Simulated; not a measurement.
Compare A (`C/C(S)=C/N`) with its isomer B (`CNC(C)=S`).

Gas-phase electronic energies from the program, PBE0-D4/def2-TZVP geometries. CCSD(T)/CBS adds triple-zeta CCSD(T) − MP2 to the extrapolated MP2 energy (def2 sets, frozen cores). Functionals use def2-TZVPP. B3LYP here is the variant with VWN-RPA as its local correlation; programs differ in this. Each species was taken in one conformer, which may not be the lowest.

Problem. Which isomer does CCSD(T)/CBS put lower? Give the gap. (An estimate is asked.)

Solution. The program gave: B, by 31.2 kJ/mol.

Problem. Give E(B) − E(A) in kJ/mol with ωB97M-V, B2PLYP, CCSD(T)/def2-TZVPP, B3LYP, PBE-D4, r2SCAN-D4, MP2/def2-TZVPP. (An estimate is asked.)

Solution. The program gave: ωB97M-V -32.9, B2PLYP -37.1, CCSD(T)/def2-TZVPP -32.8, B3LYP -36.5, PBE-D4 -34.4, r2SCAN-D4 -38.4, MP2/def2-TZVPP -32.9. None reverses the order clearly.

Largest T1 diagnostic: 0.015.

In def2-TZVPP, CCSD(T) changes the Hartree–Fock value by +6.2 kJ/mol (the triples alone add −1.4 kJ/mol) and MP2 changes it by +6.1 kJ/mol.

Wall times of runs on species here (12 atoms): PBE-D4/def2-TZVPP single point (2 runs), 2.6 to 2.7 s each; CCSD(T)/def2-TZVPP single point (2 runs), 2.8 to 3.3 min each. They ran on 4 threads of Arm Neoverse V1. The hosts were shared, and the program was a development build.
